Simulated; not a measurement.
Molecule: ethylenediamine, C$_{2}$H$_{8}$N$_{2}$, charge 0, multiplicity 1. 
Structure (B3LYP-D3(BJ)/def2-TZVP minimum search):
```xyz
12

N      1.8004     0.4329    -0.2539
C      0.5735     0.1334     0.4836
C     -0.5515    -0.2148    -0.4799
N     -1.7787    -0.5130     0.2575
H      2.5813     0.5552     0.3786
H      1.7040     1.2957    -0.7773
H      0.2389     0.9548     1.1379
H      0.7571    -0.7273     1.1290
H     -0.2619    -1.1016    -1.0463
H     -0.6612     0.6050    -1.2084
H     -2.5003    -0.8544    -0.3651
H     -2.1418     0.3214     0.7042
```


Property: enthalpy of formation at 298 K (from the atomisation energy, B3LYP-D3(BJ)/def2-TZVP harmonic zero-point and thermal terms from the program, and the atoms' enthalpies of formation in the G2/97 table; no spin-orbit terms, and no core term in the frozen-core levels), in kcal/mol. Correlated levels leave the core frozen unless marked. UHF or UKS for open shells. No spin-orbit coupling. No relativistic terms. The coupled-cluster limit lacks core correlation, which all-electron functionals hold. CBS marks a two-point X^-3 extrapolation of the correlation energy; Hartree-Fock from the larger set. [CCSD(T)-MP2]/basis is that difference in the basis named.

| level | program | enthalpy of formation at 298 K (kcal/mol) |
|---|---|---|
| HF/STO-3G | unnamed code | 192.2 |

**Question.** Predict the RI-MP2/CBS(aug-cc-pVTZ,aug-cc-pVQZ)+[CCSD(T)-MP2]/aug-cc-pVTZ result.

**Answer.** -3.2 kcal/mol, so HF/STO-3G differs from it by 195.4 kcal/mol.
